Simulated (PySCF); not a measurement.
# Magnetisability: SMILES [H]/P=C(/C)CC, C4H9P

Geometry:
| atom | x (Å) | y (Å) | z (Å) |
| --- | --- | --- | --- |
| C1 | -1.248 | -1.137 | -0.315 |
| C2 | -0.797 | 0.141 | 0.388 |
| C3 | 0.528 | 0.677 | -0.084 |
| C4 | 1.462 | 1.103 | 1.005 |
| P5 | 1.011 | 0.907 | -1.679 |
| H6 | -2.175 | -1.498 | 0.125 |
| H7 | -0.490 | -1.911 | -0.213 |
| H8 | -1.420 | -0.965 | -1.375 |
| H9 | -1.562 | 0.911 | 0.242 |
| H10 | -0.730 | -0.049 | 1.462 |
| H11 | 1.718 | 0.255 | 1.642 |
| H12 | 0.984 | 1.855 | 1.636 |
| H13 | 2.380 | 1.521 | 0.597 |
| H14 | -0.161 | 0.451 | -2.295 |

The calculation used GIAO B3LYP/pcSseg-1 magnetisability, rotational g tensor and spin-rotation constants, non-relativistic, gas phase in PySCF 2.14.0. Geometry: GFN2-xTB, dihedral held. The dihedral C1–C2–C3–C4 is held at 225°.

(1) How diamagnetic is it, and how anisotropic?

(2) Split it along the inertial axes a, b, c into diamagnetic and paramagnetic parts about the centre of mass, with the quadrupole moment.

(3) And the rotational g tensor?

Results:

(1) Isotropic -985 × 10⁻³⁰ J/T², or -59.3 × 10⁻⁶ cm³/mol; principal values -1131, -926, -896 × 10⁻³⁰ J/T², anisotropy 221 × 10⁻³⁰ J/T² (root of half the summed squared differences of the principal values). The susceptibility is in cgs units.

(2) 
```csv
axis,χ (10⁻⁶ cm³/mol),diamagnetic (10⁻⁶ cm³/mol),paramagnetic (10⁻⁶ cm³/mol),summed x² of all electrons (Å²),quadrupole Θ (D Å)
a,-55.0,-353.1,298.0,97.0,-2.58
b,-56.0,-481.2,425.2,66.7,+2.75
c,-66.9,-694.5,627.6,16.5,-0.17
```
Anisotropies 2χaa − χbb − χcc = +12.8 and 2χbb − χaa − χcc = +9.9 × 10⁻⁶ cm³/mol. Θ is traceless in Buckingham's convention.

(3) 
```csv
axis,rotational constant (GHz),g,nuclear part,electronic part
a,4.7957,-0.0360,0.6355,-0.6715
b,3.1333,-0.0267,0.5992,-0.6259
c,2.0457,-0.0053,0.5979,-0.6032
```
Asymmetric top; isotopes 12C, 1H, 31P; no vibrational averaging.

Run time: the PySCF run behind this (14 atoms in its input) took 19 s of wall time on one thread of Arm Neoverse V1, with a peak memory of 0.71 GiB. The host was shared, so the time is rough.
